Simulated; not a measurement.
**Energy profile**

The step: C₃H₈O (CCCO) → C₃H₆ (C=CC) + H₂O; bonds formed: O1–H8; bonds broken: O1–C2, C5–H8 (atoms numbered as in the saddle structure below).

```
12
angstrom
O -1.3169 -1.3119 -0.6797
C -0.6496 0.4214 -0.7621
H -0.7182 0.5786 -1.8334
H -1.4541 0.8671 -0.1871
C 0.5871 0.1093 -0.1578
C 0.8535 0.4552 1.2839
H 1.4485 0.0920 -0.8216
H -0.1325 -1.1058 -0.3104
H -1.3858 -1.7301 -1.5489
H 1.2367 1.4742 1.4104
H 1.5893 -0.2213 1.7247
H -0.0580 0.3710 1.8821
```

Electronic energies by CCSD(T) at an estimated basis limit (MP2 extrapolated from triple and quadruple zeta, plus CCSD(T) − MP2 in triple zeta), on PBE0-D4/def2-TZVP structures; C3H8O, closed shell; no counterpoise correction. Program: an electronic-structure code. Basis: def2-TZVPP and def2-QZVPP. Cores are frozen in the correlated methods. Extrapolation: Hartree–Fock as exp(−7.88 √X), correlation as X^−2.97.

**Question.** Give the profile in kcal/mol, counted from the start structure. (Judge from chemistry; the value comes from the calculation.)

**Answer.** Computed:
| point | kcal/mol |
| --- | --- |
| start structure | 0.00 |
| saddle | 71.89 |
| end structure | 7.91 |
| separated: H2O (O1, H8, H9; singlet) + C3H6 (linked as [CH2][CH][CH3]; C2, H3, H4, C5, C6, H7, H10, H11, H12; singlet) | 11.22 |

T1 diagnostic: at most 0.017.

For scale, one of the runs: CCSD(T)/def2-TZVPP, 236 basis functions, launched by `dft run in.yaml --threads 4 --pin off --events-out ev --progress --plain --max-ram 9574MiB`. Hardware: 4 CPU threads of an Arm Neoverse V1, shared host. Wall time 100 s; peak host memory 4.6 GiB.
